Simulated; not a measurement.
The first iterations of a band of BFH3N (6 atoms, charge 0, multiplicity 1).

These are results of RKS B3LYP-D4/def2-SVP, not measurements.

```
movable images  : 7
climbing image  : yes
spring          : 5.0 eV/Å²
optimiser       : quadratic models (default)
start path      : through a guess of the saddle point
force threshold : 0.05 eV/Å
iteration limit : 60
end points      : relaxed
```

First end point:

```xyz
6
Properties=species:S:1:pos:R:3
B 0.109 -0.022 0.107
H 0.150 -0.463 1.231
F 1.233 0.454 -0.446
N -1.079 0.004 -0.621
H -1.955 -0.342 -0.251
H -1.137 0.370 -1.566
```

Last end point:

```xyz
6
Properties=species:S:1:pos:R:3
B -0.585 -0.242 0.266
H 1.237 -0.002 0.690
F 2.068 0.324 0.347
N -1.546 -0.073 -0.690
H -2.519 -0.346 -0.560
H -1.334 0.338 -1.599
```

| iteration | highest image above the first end (eV) | largest band force component (eV/Å) |
| --- | --- | --- |
| 1 | 6.187 | 6.138 |
| 2 | 5.037 | 3.659 |
| 3 | 4.779 | 2.018 |
| 4 | 4.658 | 2.398 |
| 5 | 4.612 | 2.466 |
| 6 | 4.962 | 1.857 |

Task: Does the band converge within its limit, and where does its top end?

Result: The run converged. It ended after 18 iterations with the highest image 4.706 eV above the first end. Neighbouring images differ by up to 1.8 eV, so the band resolves the path poorly. A vibrational analysis at the climbing image gives one clearly imaginary mode, 848i cm⁻¹: a first-order saddle point. The orbitals stay closed-shell, which can raise the energy where a bond breaks towards radicals; this wasn't checked here.

Run time: 2.7 min on 1 thread of Arm Neoverse V1 (shared host), peak memory 0.1 GiB.
